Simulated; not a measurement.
in.yaml

```yaml
crystal:
  periodic: [false, false, false]
  atoms:
    - {symbol: N, position_ang: [-1.766280, 0.019973, -0.019236]}
    - {symbol: H, position_ang: [-2.063560, 0.987807, -0.019236]}
    - {symbol: H, position_ang: [-2.063559, -0.382326, 0.861023]}
    - {symbol: H, position_ang: [-0.753819, 0.019973, -0.019236]}
    - {symbol: Si, position_ang: [1.005720, 0.019973, -0.019236]}
    - {symbol: H, position_ang: [1.402155, -1.459540, -0.019236]}
basis:
  gaussian: {orbitals: def2-SVPD}
magnetization: {spin_polarized: false, initial_magnetization: 1}
correlation: {active_space: {ras: {orbitals: [6, 1, 63], electrons: 13, max_holes: 2, max_particles: 2}, fixed_orbitals: true}}
output: {forces: true}
```

```sh
$ dft run in.yaml --threads 1 --pin off --events-out ev --progress --plain --max-ram 2393MiB
```

Output:

```
741 factors; integrals over basis functions are off by at most 1.1e-3 eV
mean field evaluation 1: about -9397.3221 eV, gradient 3.0e1 eV
mean field evaluation 2: about -9397.3327 eV, gradient 3.0e1 eV
mean field evaluation 4: about -9399.8183 eV, gradient 2.4e0 eV
mean field evaluation 8: about -9399.8520 eV, gradient 9.9e-2 eV
mean field evaluation 16: about -9399.8519 eV, gradient 2.4e-3 eV
mean field evaluation 32: about -9400.0464 eV, gradient 2.7e0 eV
mean field -9400.32276614 eV, -345.4554898881 hartree, gradient 2.5e-6 eV, S^2 0.750000; 4 other end points of the search recorded, 0 dependent functions left out
reference -9400.32276614 eV, -345.4554898881 hartree; 13, 12 occupied and 63, 64 virtual orbitals, 741 factors
Error: with vectors over 371266 determinants and the model space of their search the run needs 2.51 GiB of the host's memory, and 2.33 GiB are given
refused for memory
```

The run gave no result to rely on (out of memory).

Ran on 1 thread of Arm Neoverse V1, shared host: 2 s wall, 0.18 GiB peak host memory.
